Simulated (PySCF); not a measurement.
PySCF input (CCSD(T)/cc-pVDZ):

```python
from pyscf import gto, scf, mp, cc as ccmod

mol = gto.M(
    atom='''
    C    -0.00768397    0.00047609    0.45577993
    H    -0.02591434    0.00160561    1.53712694
    Cl    0.01488659    1.69164517   -0.08530085
    Cl    1.45955078   -0.85759891   -0.05828251
    Cl   -1.47020100   -0.83430874   -0.10769937
    ''',
    basis='cc-pvdz',
    charge=0,
    spin=0,
    verbose=4,
)

mf = scf.RHF(mol)
mf.conv_tol = 1e-10
mf.max_cycle = 100
mf.kernel()
mp2 = mp.MP2(mf, frozen=16).run()
cc = ccmod.CCSD(mf, frozen=16)
cc.max_cycle = 100
cc.kernel()
et = cc.ccsd_t()
print(f'E(CCSD(T)) = {cc.e_tot + et:.9f}')
```

Output:

```
PySCF version 2.14.0

[INPUT] verbose = 4
[INPUT] num. atoms = 5
[INPUT] num. electrons = 58
[INPUT] charge = 0
[INPUT] spin (= nelec alpha-beta = 2S) = 0
[INPUT] symmetry False subgroup None
[INPUT] Mole.unit = angstrom
[INPUT] Symbol           X                Y                Z      unit          X                Y                Z       unit  Magmom
[INPUT]  1 C     -0.007683970000   0.000476090000   0.455779930000 AA   -0.014520598849   0.000899679711   0.861299240773 Bohr   0.0
[INPUT]  2 H     -0.025914340000   0.001605610000   1.537126940000 AA   -0.048971005299   0.003034163163   2.904748935291 Bohr   0.0
[INPUT]  3 Cl     0.014886590000   1.691645170000  -0.085300850000 AA    0.028131578029   3.196746071243  -0.161195244693 Bohr   0.0
[INPUT]  4 Cl     1.459550780000  -0.857598910000  -0.058282510000 AA    2.758151239095  -1.620627064626  -0.110137981752 Bohr   0.0
[INPUT]  5 Cl    -1.470201000000  -0.834308740000  -0.107699370000 AA   -2.778277238062  -1.576615021931  -0.203522313088 Bohr   0.0

nuclear repulsion = 262.213783839264
number of shells = 23
number of NR pGTOs = 156
number of NR cGTOs = 73
basis = cc-pvdz
ecp = {}

******** <class 'pyscf.scf.hf.RHF'> ********
method = RHF
initial guess = minao
damping factor = 0
level_shift factor = 0
DIIS = <class 'pyscf.scf.diis.CDIIS'>
diis_start_cycle = 1
diis_space = 8
diis_damp = 0
SCF conv_tol = 1e-10
SCF conv_tol_grad = None
SCF max_cycles = 100
direct_scf = True
direct_scf_tol = 1e-13
Set gradient conv threshold to 1e-05
Initial guess from minao.
init E= -1417.43758095312
  HOMO = -0.361933902159265  LUMO = 0.0284149515216536  gap/eV = 10.62193
cycle= 1 E= -1416.77585832037  delta_E= 0.662  |g|= 0.73  |ddm|= 2.01
  HOMO = -0.463605631968122  LUMO = 0.012982250963661  gap/eV = 12.96862
cycle= 2 E= -1416.84244340436  delta_E= -0.0666  |g|= 0.632  |ddm|= 1.02
  HOMO = -0.44932691468172  LUMO = 0.108773928431418  gap/eV = 15.18670
cycle= 3 E= -1416.93658235555  delta_E= -0.0941  |g|= 0.0473  |ddm|= 0.436
  HOMO = -0.450822123085622  LUMO = 0.12183578054411  gap/eV = 15.58282
cycle= 4 E= -1416.93816987074  delta_E= -0.00159  |g|= 0.0102  |ddm|= 0.119
  HOMO = -0.450600404440256  LUMO = 0.122262915517843  gap/eV = 15.58840
cycle= 5 E= -1416.93826389286  delta_E= -9.4e-05  |g|= 0.00282  |ddm|= 0.0334
  HOMO = -0.451024574509123  LUMO = 0.122206045650953  gap/eV = 15.59840
cycle= 6 E= -1416.93826930206  delta_E= -5.41e-06  |g|= 0.000905  |ddm|= 0.00753
  HOMO = -0.45100468364855  LUMO = 0.122360403567124  gap/eV = 15.60206
cycle= 7 E= -1416.93826991236  delta_E= -6.1e-07  |g|= 0.000182  |ddm|= 0.00268
  HOMO = -0.451009805806865  LUMO = 0.122351051917992  gap/eV = 15.60194
cycle= 8 E= -1416.93826994761  delta_E= -3.52e-08  |g|= 5.02e-05  |ddm|= 0.000652
  HOMO = -0.451011346126821  LUMO = 0.122346327212354  gap/eV = 15.60186
cycle= 9 E= -1416.93826995035  delta_E= -2.75e-09  |g|= 1.2e-05  |ddm|= 0.00018
  HOMO = -0.451010741296969  LUMO = 0.122347110570176  gap/eV = 15.60186
cycle= 10 E= -1416.93826995051  delta_E= -1.57e-10  |g|= 2.02e-06  |ddm|= 4.47e-05
  HOMO = -0.451010692416189  LUMO = 0.122346967247907  gap/eV = 15.60186
cycle= 11 E= -1416.93826995052  delta_E= -3.18e-12  |g|= 4.72e-07  |ddm|= 6.45e-06
  HOMO = -0.451010661870655  LUMO = 0.122347022527344  gap/eV = 15.60186
Extra cycle  E= -1416.93826995051  delta_E= 4.09e-12  |g|= 2.16e-07  |ddm|= 9.11e-07
converged SCF energy = -1416.93826995051

******** <class 'pyscf.mp.mp2.RMP2'> ********
nocc = 13, nmo = 57
frozen orbitals 16
E(RMP2) = -1417.48827678114  E_corr = -0.550006830627245
E(SCS-RMP2) = -1417.4693481451  E_corr = -0.531078194590617
E_corr(same-spin) = -0.148765387110089
E_corr(oppo-spin) = -0.401241443517156

******** <class 'pyscf.cc.ccsd.CCSD'> ********
CC2 = 0
CCSD nocc = 13, nmo = 57
frozen orbitals 16
max_cycle = 100
direct = 0
conv_tol = 1e-07
conv_tol_normt = 1e-05
diis_space = 6
diis_start_cycle = 0
diis_start_energy_diff = 1e+09
Init t2, MP2 energy = -1417.48827678247  E_corr(MP2) -0.550006831957246
Init E_corr(CCSD) = -0.550006831957268
cycle = 1  E_corr(CCSD) = -0.572736398191216  dE = -0.0227295662  norm(t1,t2) = 0.0545736
cycle = 2  E_corr(CCSD) = -0.584966172130441  dE = -0.0122297739  norm(t1,t2) = 0.0170345
cycle = 3  E_corr(CCSD) = -0.586258800107482  dE = -0.00129262798  norm(t1,t2) = 0.00707609
cycle = 4  E_corr(CCSD) = -0.587848627224098  dE = -0.00158982712  norm(t1,t2) = 0.00266017
cycle = 5  E_corr(CCSD) = -0.587836593589904  dE = 1.20336342e-05  norm(t1,t2) = 0.000634804
cycle = 6  E_corr(CCSD) = -0.587783469020102  dE = 5.31245698e-05  norm(t1,t2) = 0.000178902
cycle = 7  E_corr(CCSD) = -0.58778251753738  dE = 9.51482722e-07  norm(t1,t2) = 8.3048e-05
cycle = 8  E_corr(CCSD) = -0.587786897006132  dE = -4.37946875e-06  norm(t1,t2) = 1.94475e-05
cycle = 9  E_corr(CCSD) = -0.587785635625994  dE = 1.26138014e-06  norm(t1,t2) = 7.41856e-06
cycle = 10  E_corr(CCSD) = -0.587785724055722  dE = -8.84297283e-08  norm(t1,t2) = 2.01339e-06
CCSD converged
E(CCSD) = -1417.526055674567  E_corr = -0.5877857240557219
CCSD(T) correction = -0.0160740442790784
E(CCSD(T)) = -1417.542129719
```
